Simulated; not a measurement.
in.yaml

```yaml
crystal:
  periodic: [false, false, false]
  atoms:
    - {symbol: B, position_ang: [0.570446, 0.000000, 0.820344]}
    - {symbol: Be, position_ang: [-0.699582, 0.000000, -0.779162]}
    - {symbol: H, position_ang: [0.136582, 0.000000, -1.832249]}
basis:
  gaussian: {orbitals: cc-pVDZ}
magnetization: {spin_polarized: false}
correlation: {method: ccsdtq, electrons: outside_noble_gas}
```

```sh
$ dft run in.yaml --threads 1 --pin off --events-out ev --progress --plain --max-ram 2393MiB
```

Task: Roughly how long does this take on 1 thread of AMD EPYC 9B45, shared host, and how much host memory?

Result: 12 s wall and 0.24 GiB.

```
605 factors; integrals over basis functions are off by at most 2.2e-7 eV
mean field evaluation 1: about -1078.6312 eV, gradient 1.1e1 eV
mean field evaluation 2: about -1078.6700 eV, gradient 1.1e1 eV
mean field evaluation 4: about -1079.9714 eV, gradient 2.1e0 eV
mean field evaluation 8: about -1080.0617 eV, gradient 3.8e-1 eV
mean field evaluation 16: about -1080.0696 eV, gradient 7.8e-7 eV
mean field evaluation 32: about -1080.0696 eV, gradient 2.0e-6 eV
mean field evaluation 64: about -1077.4076 eV, gradient 7.5e0 eV
mean field evaluation 96: about -1077.4355 eV, gradient 1.1e-3 eV
mean field evaluation 128: about -1080.0696 eV, gradient 6.3e-3 eV
mean field -1080.06962146 eV, -39.6918264913 hartree, gradient 7.8e-7 eV, S^2 0.000000; 5 other end points of the search recorded, 0 dependent functions left out; unrestricted orbitals would lower it
determinant -1080.06962146 eV, -39.6918264913 hartree, with singles and doubles -1083.71478281 eV, -39.8257837000 hartree
determinant -1077.43549861 eV, -39.5950242618 hartree, with singles and doubles -1081.23628131 eV, -39.7347004498 hartree
determinant -1076.96634742 eV, -39.5777832737 hartree, with singles and doubles -1080.87230918 eV, -39.7213247209 hartree
2 core orbitals not correlated: weight in the atoms' cores, before any rotation towards them, 1.000 or more for the frozen orbitals, at most 0.000 for the correlated occupied ones
reference -1080.06962146 eV, -39.6918264913 hartree; 3, 3 occupied and 28, 28 virtual orbitals, 605 factors
second order -2.58061590 eV of doubles, -0.00000000 eV of singles
cycle   1  -3.21462344 eV  change   -6.3e-1 eV  update   9.3e-2
...
cycle  17  -3.80726911 eV  change    1.9e-5 eV  update   3.3e-5
cycle  18  -3.80728253 eV  change   -1.3e-5 eV  update   1.7e-5
cycle  19  -3.80729709 eV  change   -1.5e-5 eV  update   1.0e-5
cycle  20  -3.80730928 eV  change   -1.2e-5 eV  update   7.2e-6
cycle  21  -3.80730692 eV  change    2.4e-6 eV  update   4.6e-6
cycle  22  -3.80730242 eV  change    4.5e-6 eV  update   3.0e-6
cycle  23  -3.80729850 eV  change    3.9e-6 eV  update   2.2e-6
cycle  24  -3.80729794 eV  change    5.6e-7 eV  update   1.4e-6
cycle  25  -3.80729897 eV  change   -1.0e-6 eV  update   1.0e-6
cycle  26  -3.80729954 eV  change   -5.7e-7 eV  update   6.2e-7
Total energy: -1083.87692100 eV, -39.8317421687 hartree
```
